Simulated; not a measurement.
**A rate constant, worked out**

An elementary step of CH₅AlO, singlet (CH₅AlO ([CH3][O][AlH2]) → CH₃AlO ([CH3][O][Al]) + H₂; Al–H, Al–H, C–H broken or loosened, H–H, C–H formed or tightened). The start structure is the reactant molecule, and the electronic barrier above it is 3.375 eV by CCSD(T) at an estimated basis limit (MP2 extrapolated from triple and quadruple zeta, plus CCSD(T) − MP2 in triple zeta). Computed with an electronic-structure code (basis: def2-TZVPP and def2-QZVPP); correlated methods freeze the cores. Extrapolation: Hartree–Fock as exp(−7.88 √X), correlation as X^−2.97. Harmonic wavenumbers at PBE0-D4/def2-TZVP, in cm⁻¹:

Start: 117, 151, 206, 551, 611, 705, 789, 1177, 1191, 1227, 1484, 1493, 1501, 1926, 1962, 3001, 3066, 3081.

Saddle: 385i, 284, 457, 536, 558, 618, 696, 793, 852, 963, 1201, 1317, 1376, 1539, 1823, 3007, 3074, 3188.

Problem. Work out the transition-state-theory rate constant at 600 K from these numbers alone (harmonic vibrations; rotation, path degeneracy and anharmonicity left out), and the Wigner tunnelling factor. Use 1 cm⁻¹ = 1.2398 × 10⁻⁴ eV and k_B = 8.617 × 10⁻⁵ eV/K.

Solution. Zero-point energies, half the sums: start 24239/2 cm⁻¹ = 1.5026 eV; saddle, real modes only, 22282/2 cm⁻¹ = 1.3813 eV.
Barrier with zero-point energy: 3.375 + 1.3813 − 1.5026 = 3.2537 eV.
k_BT = 0.05170 eV, so the barrier is 62.93 k_BT.
Vibrational partition functions from the zero-point level, ln q = −Σ ln(1 − exp(−hν/k_BT)): start 4.762, saddle 2.791.
k = (k_BT/h) exp(ln q‡ − ln q) exp(−E0/k_BT), with log₁₀(k_BT/h in s⁻¹) = 13.10: log₁₀ k = 13.10 + (-1.971 − 62.93)/2.3026 = -15.09, so k ≈ 8 × 10^(-16) s⁻¹.
Wigner factor: 1 + (hν‡/k_BT)²/24 = 1 + (0.92)²/24 = 1.04. A change of 1 kcal/mol (0.043 eV) in the barrier would change k by a factor of 2.3 at this temperature.

T1 diagnostic: at most 0.034. The T1 diagnostic is large here, which may signal multireference character or strong orbital relaxation, so CCSD(T) is less sure. The restricted Hartree–Fock reference is unstable towards an unrestricted one at one or more of these structures. A large double-excitation amplitude points to some diradical character; no triplet was computed.

Labels in which every atom is bracketed show which atoms are joined, not bond orders.

For scale, one of the runs: CCSD(T)/def2-TZVPP, 174 basis functions, launched by `dft run in.yaml --threads 2 --pin off --events-out ev --progress --plain --max-ram 4352MiB`. The run took 14 s on 2 CPU threads of an Intel Xeon 6975P-C (shared host), with 1.6 GiB of host memory at its peak.
